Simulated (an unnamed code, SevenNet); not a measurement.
# Lattice parameter c of 1T (CdI2-type) TaS2 (undistorted form, which takes a superstructure on cooling) at several levels of theory

No measured value is used here.

```json
[
 {"level (code)": "SevenNet-l3i5", "value (Å)": "6.715"},
 {"level (code)": "LDA (unnamed code)", "value (Å)": "5.724"},
 {"level (code)": "PBE (unnamed code)", "value (Å)": "6.831"},
 {"level (code)": "revPBE (unnamed code)", "value (Å)": "8.532"},
 {"level (code)": "RPBE (unnamed code)", "value (Å)": "7.877"},
 {"level (code)": "PBE-D3(BJ) (unnamed code)", "value (Å)": "5.788"},
 {"level (code)": "PBE-D4 (unnamed code)", "value (Å)": "5.897"},
 {"level (code)": "PBEsol-D3(BJ) (unnamed code)", "value (Å)": "5.590"},
 {"level (code)": "HSE06 (unnamed code)", "value (Å)": "6.617"},
 {"level (code)": "HSE06-D3(BJ) (unnamed code)", "value (Å)": "5.694"},
 {"level (code)": "PBE0 (unnamed code)", "value (Å)": "6.537"},
 {"level (code)": "PBE0-D4 (unnamed code)", "value (Å)": "5.884"}
]
```

Density-functional levels without +SOC have no spin–orbit coupling. SevenNet-l3i5: it was trained on PBE and PBE+U data, and its c lies close to that of PBE without a dispersion term. LDA: LDA has no dispersion term either, though it tends to give short spacings of layers, chains or molecules. PBE, revPBE, RPBE, HSE06, PBE0: for a layered or molecular solid the relaxed cell lies over 5 % above the published volume, where the minimum can be shallow. PBE, revPBE, RPBE, HSE06, PBE0: the cell comes from a level without a dispersion term, which matters for the spacing of layers, chains or molecules. HSE06-D3(BJ), PBE0-D4: exact exchange on metals is sensitive to the k mesh and can open a false gap. HSE06-D3(BJ), PBE0-D4: the run warned that the count of filled bands differs between k points. Cutoffs and k meshes differ between the levels. The unnamed code's density-functional and Hartree–Fock values are scalar-relativistic unless marked +SOC, with PAW data made under PBE.

Machine-learned potentials (SevenNet-l3i5) are trained on DFT data: a solid inside that data is no test of them.

The unnamed code is a quantum-chemistry and plane-wave program.
